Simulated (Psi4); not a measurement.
# C2H2N2S (1,3,4-Thiadiazole): levels of theory compared

Wanted: a comparison of 6 runs (HF/STO-3G, B3LYP/6-31G*, PBE0/def2-SVP, SVWN5/def2-SVP, r2SCAN/def2-SVP, wB97X-V/def2-SVP) of C2H2N2S (1,3,4-Thiadiazole). 

The results are computed with Psi4 1.11.

1 further run of the same task is left out (set aside as unsound or not needed).

## Step 1: The structure to begin with

The species is C2H2N2S (7 atoms), meant as a singlet with charge 0. SMILES: `c1nncs1`. The C4–H7 distance was set to 1.405 Å, away from the relaxed value.

Bond lengths: C1–N2 1.295 Å, N2–N3 1.351 Å, N3–C4 1.295 Å, C1–S5 1.712 Å, C4–S5 1.712 Å, C1–H6 1.081 Å. Angles: C1–N2–N3 112.6°, N2–C1–S5 114.2°, N2–N3–C4 112.6°, N3–C4–S5 114.2°, C1–S5–C4 86.4°, N2–C1–H6 123.1°, S5–C1–H6 122.6°. A long bond or contact: C4–H7 1.405 Å.

## Step 2: Energy and forces at HF/STO-3G (run 1)

job.json

```json
{
  "schema_name": "qcschema_input",
  "schema_version": 1,
  "molecule": {
    "schema_name": "qcschema_molecule",
    "schema_version": 2,
    "symbols": ["C", "N", "N", "C", "S", "H", "H"],
    "geometry": [-1.20727988, 1.57652103, 2.00167917, -2.74105719, 0.05510252, 0.85248002, -1.57675913, -1.33749335, -0.94404481, 0.81296963, -0.83981508, -1.11559415, 1.84965448, 1.42158238, 0.95312683, -1.79713899, 2.83878249, 3.49512973, 2.4259926, -2.04534507, -2.84626769],
    "molecular_charge": 0,
    "molecular_multiplicity": 1,
    "fix_symmetry": "c1"
  },
  "driver": "gradient",
  "model": {
    "method": "scf",
    "basis": "STO-3G"
  },
  "keywords": {
    "reference": "rhf",
    "puream": true,
    "e_convergence": 1e-09,
    "d_convergence": 1e-08,
    "scf_type": "pk",
    "scf_properties": ["QUADRUPOLE", "WIBERG_LOWDIN_INDICES", "DIPOLE"]
  }
}
```

Command:

```
$ psi4 --qcschema job.json -n 1 --memory 2200MB
```

stdout:

```text
[...]
  Running in c1 symmetry.
[...]
  Nuclear repulsion =  207.061460975214800
[...]
  Multiplicity = 1
[...]
  Nalpha       = 22
  Nbeta        = 22
[...]
    Number of basis functions: 31
[...]
   @RHF iter   1:  -576.40038938935129   -2.54144e+00   1.38802e-02 DIIS/ADIIS
[...]
   @RHF iter  13:  -576.52815260086061   -1.59162e-12   7.17364e-09 DIIS
[...]
  @RHF Final Energy:  -576.52815260086061
   => Energetics <=
    Nuclear Repulsion Energy =            207.0614609752147999
    One-Electron Energy =               -1206.9818357720766926
    Two-Electron Energy =                 423.3922221960012848
    Total Energy =                       -576.5281526008606079
[...]
 Multipole Moments:
 ------------------------------------------------------------------------------------
     Multipole            Electronic (a.u.)      Nuclear  (a.u.)        Total (a.u.)
 ------------------------------------------------------------------------------------
 L = 1.  Multiply by 2.5417464519 to convert [e a0] to [Debye]
 Dipole X            :          0.8963961            0.4076924            1.3040885
 Dipole Y            :          0.6345353           -0.0177040            0.6168314
 Dipole Z            :          0.4049354           -0.1368104            0.2681250
 Magnitude           :                                                    1.4673169
 L = 2.  Multiply by 1.3450342976 to convert [e a0^2] to [Debye ang]
 Quadrupole XX       :       -173.6607799          146.4387256          -27.2220542
 Quadrupole XY       :        -34.0131001           31.2171860           -2.7959141
[...]
  -Total Gradient:
     Atom            X                  Y                   Z
    ------   -----------------  -----------------  -----------------
       1       -0.006888280616    -0.010189649890    -0.008684722817
       2        0.051659379595    -0.029948743318    -0.046352706024
       3       -0.016423599615     0.052302019356     0.059562946902
       4       -0.098423583095     0.065490929728     0.097140972941
       5       -0.021860021964    -0.011281517251    -0.005473889284
       6        0.001465216674    -0.000324522582    -0.000764364741
       7        0.090470889036    -0.066048516047    -0.095428236969
[...]
```

The result, in JSON:

```text
{
 "driver": "gradient",
 "model": {
  "method": "scf",
  "basis": "STO-3G"
 },
 "success": true,
 "return_result": [-0.006888280616486275, -0.01018964988960483, -0.008684722817444576, 0.05165937959530764, -0.02994874331788558, -0.04635270602388221, -0.01642359961536438, 0.05230201935623052, 0.05956294690158498, -0.0984235830951232, 0.06549092972804264, 0.09714097294086926, -0.02186002196391762, -0.011281517251031742, -0.005473889284118086, 0.0014652166737124106, -0.0003245225819643871, -0.0007643647413729249, 0.09047088903606598, -0.06604851604701015, -0.09542823696918218],
 "properties": {
  "calcinfo_nbasis": 31,
  "calcinfo_nmo": 31,
  "calcinfo_nalpha": 22,
  "calcinfo_nbeta": 22,
  "calcinfo_natom": 7,
  "nuclear_repulsion_energy": 207.0614609752148,
  "return_energy": -576.5281526008606,
  "return_gradient": [-0.006888280616486275, -0.01018964988960483, -0.008684722817444576, 0.05165937959530764, -0.02994874331788558, -0.04635270602388221, -0.01642359961536438, 0.05230201935623052, 0.05956294690158498, -0.0984235830951232, 0.06549092972804264, 0.09714097294086926, -0.02186002196391762, -0.011281517251031742, -0.005473889284118086, 0.0014652166737124106, -0.0003245225819643871, -0.0007643647413729249, 0.09047088903606598, -0.06604851604701015, -0.09542823696918218],
  "scf_one_electron_energy": -1206.9818357720767,
  "scf_two_electron_energy": 423.3922221960013,
  "scf_dipole_moment": [1.304088522360392, 0.6168313536565087, 0.2681250061585264],
  "scf_total_energy": -576.5281526008606,
  "scf_total_gradient": [-0.006888280616486275, -0.01018964988960483, -0.008684722817444576, 0.05165937959530764, -0.02994874331788558, -0.04635270602388221, -0.01642359961536438, 0.05230201935623052, 0.05956294690158498, -0.0984235830951232, 0.06549092972804264, 0.09714097294086926, -0.02186002196391762, -0.011281517251031742, -0.005473889284118086, 0.0014652166737124106, -0.0003245225819643871, -0.0007643647413729249, 0.09047088903606598, -0.06604851604701015, -0.09542823696918218],
  "scf_iterations": 13
 }
}
```

It took 1.9 s on 1 thread of Intel Xeon Platinum 8375C at 2.90GHz (Ice Lake), shared host; peak memory 0.18 GiB.

## Step 3: Energy and gradient at B3LYP/6-31G(d) (Cartesian functions) (run 2)

c2h2n2s.xyz

```xyz
7
C2H2N2S
C     -0.638865     0.834259     1.059243
N     -1.450505     0.029159     0.451113
N     -0.834385    -0.707771    -0.499567
C      0.430205    -0.444411    -0.590347
S      0.978795     0.752269     0.504373
H     -0.951005     1.502219     1.849543
H      1.283780    -1.082350    -1.506180
```

c2h2n2s.py

```python
import psi4

psi4.set_memory('2200 MB')
psi4.set_num_threads(1)
psi4.core.set_output_file('c2h2n2s.out', False)

with open('c2h2n2s.xyz') as f:
    atoms = ''.join(f.readlines()[2:])
geom = psi4.geometry('0 1\n' + atoms + 'symmetry c1\nno_reorient\nno_com')

options = {'basis': '6-31G*', 'reference': 'rks', 'puream': False, 'e_convergence': 1e-09, 'd_convergence': 1e-08, 'scf_type': 'pk', 'dft_radial_points': 99, 'dft_spherical_points': 590}
psi4.set_options(options)

e_tot, wfn = psi4.gradient('B3LYP', return_wfn=True)
psi4.oeprop(wfn, 'MAYER_INDICES', 'MULLIKEN_CHARGES', 'DIPOLE')
print('gradient / Eh bohr^-1')
print(e_tot.np.round(6))
print(f'energy = {wfn.energy():.10f} Eh')
for k, v in sorted(psi4.core.scalar_variables().items()):
    print(f'{k:45s} {v:18.10f}')
```

Command:

```
$ python c2h2n2s.py
```

c2h2n2s.out:

```text
[...]
  Running in c1 symmetry.
[...]
  Nuclear repulsion =  207.061460813490470
[...]
  Multiplicity = 1
[...]
  Nalpha       = 22
  Nbeta        = 22
[...]
    Number of basis functions: 83
[...]
   @RKS iter   1:  -584.77079283172463    1.13391e-01   8.21854e-03 DIIS/ADIIS
[...]
   @RKS iter  13:  -585.02476869715781   -4.54747e-12   2.51238e-09 DIIS
[...]
  @RKS Final Energy:  -585.02476869715781
   => Energetics <=
    Nuclear Repulsion Energy =            207.0614608134904699
    One-Electron Energy =               -1212.6021207349481301
    Two-Electron Energy =                 461.6756434911081328
    DFT Exchange-Correlation Energy =     -41.1597522668082405
    Empirical Dispersion Energy =           0.0000000000000000
    VV10 Nonlocal Energy =                  0.0000000000000000
    Total Energy =                       -585.0247686971576968
[...]
  -Total Gradient:
     Atom            X                  Y                   Z
    ------   -----------------  -----------------  -----------------
       1        0.005549716639    -0.007156293711    -0.009111852590
       2        0.014081419893    -0.000840837214    -0.004962554720
       3       -0.001762056944     0.013418775375     0.014575094694
       4       -0.054420454064     0.048886679620     0.066988225126
       5       -0.022445508315    -0.009253634988    -0.003180849331
       6        0.000441091896    -0.000956437152    -0.001129742761
       7        0.058558172372    -0.044093200710    -0.063173709241
[...]
 Multipole Moments:
 ------------------------------------------------------------------------------------
     Multipole            Electronic (a.u.)      Nuclear  (a.u.)        Total (a.u.)
 ------------------------------------------------------------------------------------
 L = 1.  Multiply by 2.5417464519 to convert [e a0] to [Debye]
 Dipole X            :          3.4216922           -2.3672505            1.0544417
 Dipole Y            :        -18.4152858           18.9822555            0.5669696
 Dipole Z            :        -20.2861769           20.5744480            0.2882711
 Magnitude           :                                                    1.2314228
[...]
```

Standard output:

```text
gradient / Eh bohr^-1
[[ 0.00555  -0.007156 -0.009112]
 [ 0.014081 -0.000841 -0.004963]
 [-0.001762  0.013419  0.014575]
 [-0.05442   0.048887  0.066988]
 [-0.022446 -0.009254 -0.003181]
 [ 0.000441 -0.000956 -0.00113 ]
 [ 0.058558 -0.044093 -0.063174]]
energy = -585.0247686972 Eh
CURRENT ENERGY                                   -585.0247686972
CURRENT REFERENCE ENERGY                         -585.0247686972
DD SOLVATION ENERGY                                 0.0000000000
DFT FUNCTIONAL TOTAL ENERGY                      -585.0247686972
DFT TOTAL ENERGY                                 -585.0247686972
DFT VV10 ENERGY                                     0.0000000000
DFT XC ENERGY                                     -41.1597522668
GRID ELECTRONS ALPHA                               22.0000000882
GRID ELECTRONS BETA                                22.0000000882
GRID ELECTRONS TOTAL                               44.0000001764
NUCLEAR REPULSION ENERGY                          207.0614608135
ONE-ELECTRON ENERGY                             -1212.6021207349
PCM POLARIZATION ENERGY                             0.0000000000
PE ENERGY                                           0.0000000000
SCF ITERATION ENERGY                             -585.0247686972
SCF ITERATIONS                                     13.0000000000
SCF TOTAL ENERGY                                 -585.0247686972
TWO-ELECTRON ENERGY                               461.6756434911
XC GRID RADIAL POINTS                              99.0000000000
XC GRID SPHERICAL POINTS                          590.0000000000
XC GRID TOTAL POINTS                           383581.0000000000
```

It took 18 s on 1 thread of Intel Xeon Platinum 8375C at 2.90GHz (Ice Lake), shared host; peak memory 1.1 GiB.

Runs 3 to 5 aren't shown in full; the table further down has their settings and results.

## Step 4: The energy at wB97X-V/def2-SVP (run 6)

run_ase.py

```python
import numpy as np
from ase.calculators.psi4 import Psi4
from ase import Atoms

mol = Atoms(['C', 'N', 'N', 'C', 'S', 'H', 'H'], positions=[
    [-0.638865, 0.834259, 1.059243],
    [-1.450505, 0.029159, 0.451113],
    [-0.834385, -0.707771, -0.499567],
    [0.430205, -0.444411, -0.590347],
    [0.978795, 0.752269, 0.504373],
    [-0.951005, 1.502219, 1.849543],
    [1.283780, -1.082350, -1.506180],
])
calc = Psi4(atoms=mol, method='wb97x-v', basis='def2-SVP', memory='2200MB', num_threads=1, charge=0, multiplicity=1, label='c2h2n2s')
calc.psi4.set_options({'puream': True, 'e_convergence': 1e-09, 'd_convergence': 1e-08, 'scf_type': 'pk', 'dft_radial_points': 99, 'dft_spherical_points': 590})
mol.calc = calc

print(f'energy: {mol.get_potential_energy():.6f} eV')
```

Command:

```
$ python run_ase.py
```

c2h2n2s.dat:

```text
[...]
  Running in c1 symmetry.
[...]
  Nuclear repulsion =  207.061460813490470
[...]
  Multiplicity = 1
[...]
  Nalpha       = 22
  Nbeta        = 22
[...]
    Number of basis functions: 84
[...]
   @RKS iter   1:  -584.51940827861335   -1.45585e-01   5.57137e-03 DIIS/ADIIS
[...]
   @RKS iter  14:  -584.64547635379074   -6.82121e-13   4.30545e-09 DIIS
[...]
    Orbital Energies [Eh]
    ---------------------
    Doubly Occupied:
       1A    -88.905312     2A    -14.457755     3A    -14.456847
       4A    -10.381939     5A    -10.360627     6A     -8.107401
       7A     -6.067820     8A     -6.063886     9A     -6.061136
      10A     -1.182413    11A     -0.962287    12A     -0.956533
      13A     -0.747696    14A     -0.705664    15A     -0.624519
      16A     -0.573515    17A     -0.544556    18A     -0.514262
      19A     -0.419175    20A     -0.409452    21A     -0.397514
      22A     -0.371613
[...]
  @RKS Final Energy:  -584.64547635379074
   => Energetics <=
    Nuclear Repulsion Energy =            207.0614608134904699
    One-Electron Energy =               -1211.8764405434681066
    Two-Electron Energy =                 457.0164929170366008
    DFT Exchange-Correlation Energy =     -37.0210392735954699
    Empirical Dispersion Energy =           0.0000000000000000
    VV10 Nonlocal Energy =                  0.1740497327457784
    Total Energy =                       -584.6454763537907411
[...]
 Multipole Moments:
 ------------------------------------------------------------------------------------
     Multipole            Electronic (a.u.)      Nuclear  (a.u.)        Total (a.u.)
 ------------------------------------------------------------------------------------
 L = 1.  Multiply by 2.5417464519 to convert [e a0] to [Debye]
 Dipole X            :          0.7459896            0.4076924            1.1536821
 Dipole Y            :          0.6069668           -0.0177040            0.5892628
 Dipole Z            :          0.4196601           -0.1368104            0.2828498
 Magnitude           :                                                    1.3259777
[...]
```

On the terminal:

```text
energy: -15909.013744 eV
```

Wall time 1.8 min (1 thread of Intel Xeon Platinum 8375C at 2.90GHz (Ice Lake), shared host); peak memory 1.2 GiB.

## Step 5: Overview of the runs

```csv
run,level,Cartesian functions,integration grid,energy (Eh),dipole moment (D),HOMO energy (eV),LUMO energy (eV),wall time
1,HF/STO-3G,no,–,-576.528153,3.73,-8.93,6.26,1.9 s
2,B3LYP/6-31G* (Cartesian functions),yes,99 radial × 590 angular,-585.024769,3.13,-7.38,-1.17,18 s
3,PBE0/def2-SVP,no,99 radial × 590 angular,-584.414812,3.29,-7.69,-1.16,18 s
4,SVWN5/def2-SVP,no,99 radial × 590 angular,-581.846855,3.16,-6.07,-2.24,9.6 s
5,r2SCAN/def2-SVP,no,99 radial × 590 angular,-584.638591,3.14,-6.51,-2.01,38 s
6,wB97X-V/def2-SVP,no,99 radial × 590 angular,-584.645476,3.37,-10.11,1.10,1.8 min
```

## Step 6: What came out

| quantity | value |
| --- | --- |
| run 6: total energy | -584.64548 Eh |
| run 6: dipole moment | 3.37 D |
| run 6: HOMO energy | -10.11 eV |
| run 6: LUMO energy | 1.10 eV |
| run 6: HOMO–LUMO gap | 11.21 eV |

**Reading.** The dipole moment (its size) runs from 3.13 D (B3LYP/6-31G*) to 3.73 D (HF/STO-3G). The two ends differ in method and basis. The HOMO–LUMO gap runs from 3.83 eV (SVWN5/def2-SVP) to 15.19 eV (HF/STO-3G). Totals of different functionals can't be ranked against each other. In run 1 the basis is minimal, so the values are rough. All runs together took 3.2 min, the longest 1.8 min.
